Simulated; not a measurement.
# Nudged elastic band run: CH₂ClSi

Input:

```yaml
crystal:
  periodic: [false, false, false]
  atoms:
    - { symbol: Si, position_ang: [-0.248914, 0.516391, -0.366692] }
    - { symbol: C, position_ang: [0.635106, -0.499369, 0.680888] }
    - { symbol: Cl, position_ang: [0.854023, -2.005179, 1.344724] }
    - { symbol: H, position_ang: [-1.412304, 0.05462, -1.176885] }
    - { symbol: H, position_ang: [0.172089, 1.933538, -0.482035] }
magnetization:
  spin_polarized: true
  initial_magnetization: 1
basis:
  gaussian: { orbitals: cc-pVDZ }
hamiltonian:
  xc: pbe0
  dispersion: d4
neb:
  order_check: false
  images: 7
  f_tol: 0.05
  max_iterations: 58
  final_atoms:
    - { symbol: Si, position_ang: [-0.31592049, 0.44861855, -0.4027153] }
    - { symbol: C, position_ang: [0.19844956, -0.92940204, 0.46146536] }
    - { symbol: Cl, position_ang: [1.25560074, -1.60835946, 1.54672568] }
    - { symbol: H, position_ang: [-1.4790394, 0.3064721, -1.31139013] }
    - { symbol: H, position_ang: [0.34090959, 1.78267184, -0.29408561] }
  initial_path:
    images:
      - { positions_ang: [[-0.248914, 0.516391, -0.366692], [0.635106, -0.499369, 0.680888], [0.854023, -2.005179, 1.344724], [-1.412304, 0.05462, -1.176885], [0.172089, 1.933538, -0.482035]] }
      - { positions_ang: [[-0.29595748, 0.4791371, -0.3523741], [0.51629361, -0.49960302, 0.79402075], [0.96866682, -1.94414075, 1.2789495], [-1.42543638, 0.13562742, -1.22324676], [0.23643343, 1.82898025, -0.4973494]] }
      - { positions_ang: [[-0.34300097, 0.44188319, -0.33805619], [0.39748122, -0.49983704, 0.9071535], [1.08331065, -1.88310249, 1.21317499], [-1.43856877, 0.21663484, -1.26960851], [0.30077787, 1.72442249, -0.5126638]] }
      - { positions_ang: [[-0.39004445, 0.40462929, -0.32373829], [0.27866884, -0.50007105, 1.02028626], [1.19795447, -1.82206424, 1.14740049], [-1.45170115, 0.29764227, -1.31597027], [0.3651223, 1.61986474, -0.52797819]] }
      - { positions_ang: [[-0.43708794, 0.36737538, -0.30942039], [0.15985645, -0.50030507, 1.13341901], [1.3125983, -1.76102599, 1.08162599], [-1.46483354, 0.37864969, -1.36233202], [0.42946673, 1.51530699, -0.54329259]] }
      - { positions_ang: [[-0.40679608, 0.38768617, -0.33274411], [0.16950473, -0.60757931, 0.9654306], [1.29834891, -1.72285936, 1.19790091], [-1.468385, 0.36060529, -1.34959655], [0.40732745, 1.5821482, -0.48099085]] }
      - { positions_ang: [[-0.37650421, 0.40799697, -0.35606784], [0.179153, -0.71485355, 0.79744219], [1.28409952, -1.68469272, 1.31417583], [-1.47193647, 0.34256089, -1.33686108], [0.38518816, 1.64898942, -0.4186891]] }
      - { positions_ang: [[-0.34621235, 0.42830776, -0.37939157], [0.18880128, -0.8221278, 0.62945377], [1.26985013, -1.64652609, 1.43045076], [-1.47548794, 0.3245165, -1.3241256], [0.36304888, 1.71583063, -0.35638736]] }
      - { positions_ang: [[-0.31592049, 0.44861855, -0.4027153], [0.19844956, -0.92940204, 0.46146536], [1.25560074, -1.60835946, 1.54672568], [-1.4790394, 0.3064721, -1.31139013], [0.34090959, 1.78267184, -0.29408561]] }
```

Run as:

```bash
$ dft run input.yaml --threads 1 --pin off --max-ram 2048MiB --backend cpu --events-out ev --progress --plain --runs-dir out
```

Output, in part (warnings, iteration lines, the closing report on the highest movable image, with atoms numbered from 0):

```
NEB end point (image 0): max|allowed force component| = 4.696e-3 eV/Å (the criterion of neb.relax_end_points is 1.000e-2)
NEB end point (image 8): max|allowed force component| = 2.010e-3 eV/Å (the criterion of neb.relax_end_points is 1.000e-2)
NEB iter   1: max|band force component| = 2.958e0 eV/Å  barrier→ = 1.0191 eV  barrier← = 1.0192 eV  Δτ_max = 0.1971 Å  (661 SCF iters)
NEB iter   2: max|band force component| = 1.383e0 eV/Å  barrier→ = 0.4644 eV  barrier← = 0.4644 eV  Δτ_max = 0.1957 Å  (287 SCF iters)
NEB iter   3: max|band force component| = 4.067e-1 eV/Å  barrier→ = 0.1705 eV  barrier← = 0.1705 eV  CI = image 4  Δτ_max = 0.2000 Å  (290 SCF iters)
NEB iter   4: max|band force component| = 7.200e-1 eV/Å  barrier→ = 0.0930 eV  barrier← = 0.0930 eV  CI = image 5  Δτ_max = 0.0708 Å  (290 SCF iters)
NEB iter   5: max|band force component| = 3.775e-1 eV/Å  barrier→ = 0.0677 eV  barrier← = 0.0677 eV  CI = image 5  Δτ_max = 0.0639 Å  (278 SCF iters)
NEB iter   6: max|band force component| = 1.582e-1 eV/Å  barrier→ = 0.0524 eV  barrier← = 0.0524 eV  CI = image 5  Δτ_max = 0.0598 Å  (271 SCF iters)
NEB iter   7: max|band force component| = 1.990e-1 eV/Å  barrier→ = 0.0482 eV  barrier← = 0.0482 eV  CI = image 5  Δτ_max = 0.0297 Å  (270 SCF iters)
NEB iter   8: max|band force component| = 6.515e-2 eV/Å  barrier→ = 0.0461 eV  barrier← = 0.0461 eV  CI = image 5  Δτ_max = 0.0589 Å  (286 SCF iters)
NEB iter   9: max|band force component| = 2.608e-1 eV/Å  barrier→ = 0.0445 eV  barrier← = 0.0445 eV  CI = image 5  Δτ_max = 0.0295 Å  (275 SCF iters)
NEB iter  10: max|band force component| = 6.439e-2 eV/Å  barrier→ = 0.0434 eV  barrier← = 0.0434 eV  CI = image 5  Δτ_max = 0.0272 Å  (269 SCF iters)
NEB iter  11: max|band force component| = 5.874e-2 eV/Å  barrier→ = 0.0432 eV  barrier← = 0.0432 eV  CI = image 5  Δτ_max = 0.0123 Å  (267 SCF iters)
NEB iter  12: max|band force component| = 4.501e-2 eV/Å  barrier→ = 0.0429 eV  barrier← = 0.0429 eV  CI = image 5  Δτ_max = 0.0056 Å  (224 SCF iters)
NEB iter  13: max|band force component| = 5.112e-2 eV/Å  barrier→ = 0.0428 eV  barrier← = 0.0428 eV  CI = image 5  Δτ_max = 0.0075 Å  (32 SCF iters)
NEB iter  14: max|band force component| = 1.761e-2 eV/Å  barrier→ = 0.0427 eV  barrier← = 0.0427 eV  CI = image 5  Δτ_max = 0.0000 Å  (581 SCF iters)
Total energy: -21457.42636879 eV, -788.5458746872 hartree
Atom 0 at    -0.280568     0.485974    -0.408678 Å, force    -0.001829    -0.000213     0.006415 eV/Å
Atom 1 at     0.407121    -0.698493     0.574871 Å, force     0.004012    -0.001954    -0.008113 eV/Å
Atom 2 at     1.102789    -1.867970     1.498897 Å, force    -0.001935     0.000876     0.003847 eV/Å
Atom 3 at    -1.547824     0.236767    -1.147683 Å, force     0.000552     0.001105    -0.000793 eV/Å
Atom 4 at     0.318482     1.843723    -0.517406 Å, force    -0.000800     0.000186    -0.001356 eV/Å
Dipole moment:    -0.073243     0.129291    -0.112590 e Å
```

The run converged. The band force fell under the threshold earlier too, but the program's further tests of the path sent the band on. A vibrational analysis at the climbing image gives one clearly imaginary mode, 150i cm⁻¹: a first-order saddle point.

Final band (atoms are numbered from 1 in the order of the input):

| image | path coordinate (Å) | energy (eV) | angle Si1–C2–Cl3 (°) |
| --- | --- | --- | --- |
| 0 | 0.00 | 0.000 | 149 |
| 1 | 0.10 | 0.003 | 153 |
| 2 | 0.21 | 0.013 | 159 |
| 3 | 0.31 | 0.026 | 165 |
| 4 | 0.41 | 0.038 | 172 |
| 5 | 0.51 | 0.043 | 178 |
| 6 | 0.69 | 0.030 | 168 |
| 7 | 0.86 | 0.009 | 157 |
| 8 | 1.03 | 0.000 | 149 |

Run time: 5.1 min on 1 thread of Arm Neoverse V1 (shared host), peak memory 0.23 GiB.
